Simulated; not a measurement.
`C/C=C(\N)O` + H₂ → `C/C=C/O` + NH₃  (hydrogenolysis of a C–N bond)

Isolated molecules relaxed with PBE0-D4/def2-TZVP; ΔE leaves out vibrations. CCSD(T)/CBS is the MP2 limit (def2-TZVPP, def2-QZVPP) plus CCSD(T) − MP2 in def2-TZVPP, frozen cores. This one scheme is used for every species. Double bonds are as drawn, so ΔE can hold a change between cis and trans. Functionals use def2-TZVPP. B3LYP here is the variant with VWN-RPA as its local correlation; programs differ in this. One conformer a species, not always the lowest.

| level | ΔE (kJ/mol) | difference from CCSD(T)/CBS |
| --- | --- | --- |
| PBE-D4 | -47.5 | 11.4 |
| r2SCAN-D4 | -49.2 | 9.7 |
| PBE0-D4 | -51.1 | 7.8 |
| B3LYP-D4 | -53.6 | 5.3 |
| ωB97X-V | -53.2 | 5.7 |
| ωB97M-V | -54.1 | 4.8 |
| B2PLYP | -59.8 | -0.9 |
| PBE | -52.8 | 6.1 |
| r2SCAN | -50.7 | 8.2 |
| PBE0 | -55.6 | 3.3 |
| B3LYP | -62.0 | -3.1 |
| HF/def2-TZVPP | -74.1 | -15.2 |
| MP2/def2-TZVPP | -54.0 | 4.9 |
| SCS-MP2/def2-TZVPP | -59.0 | -0.1 |
| CCSD/def2-TZVPP | -62.5 | -3.6 |
| CCSD(T)/def2-TZVPP | -58.2 | 0.7 |
| HF/def2-QZVPP | -74.7 | -15.8 |
| MP2/def2-QZVPP | -54.6 | 4.3 |
| SCS-MP2/def2-QZVPP | -59.7 | -0.8 |
| HF/CBS(def2) | -74.7 | -15.8 |
| MP2/CBS(def2) | -54.7 | 4.2 |
| CCSD/CBS(def2) | -63.1 | -4.2 |
| CCSD(T)/CBS | -58.9 | 0 |

Largest T1 diagnostic among the species: 0.011.

In def2-TZVPP, CCSD(T) changes the Hartree–Fock value by +15.9 kJ/mol (the triples alone add +4.2 kJ/mol) and MP2 changes it by +20.1 kJ/mol. The D4 term adds +8.4 kJ/mol with B3LYP and +4.5 kJ/mol with PBE0; it sums over pairs of atoms, weighted by their polarisabilities, and B3LYP, whose exchange is more repulsive, gets the larger term.

CCSD(T)/CBS has its own doubt, a few kJ/mol and more with outer-core shells, so smaller differences from it don't rank the levels.

Wall-clock times of runs on species here (2 to 12 atoms): PBE0-D4/def2-TZVPP single point (4 runs), 0.05 to 2.1 s each on 2 to 4 threads; r2SCAN-D4/def2-TZVPP single point (4 runs), 0.2 to 3.3 s each on 2 to 4 threads; CCSD(T)/def2-QZVPP single point (2 runs), 0.15 to 10 s each on 2 threads; CCSD(T)/def2-TZVPP single point (4 runs), 0.1 s to 2.1 min each on 2 to 4 threads. They ran on various AMD EPYC and Intel Xeon processors (where recorded). Some hosts were shared with other jobs. The program was a development build.
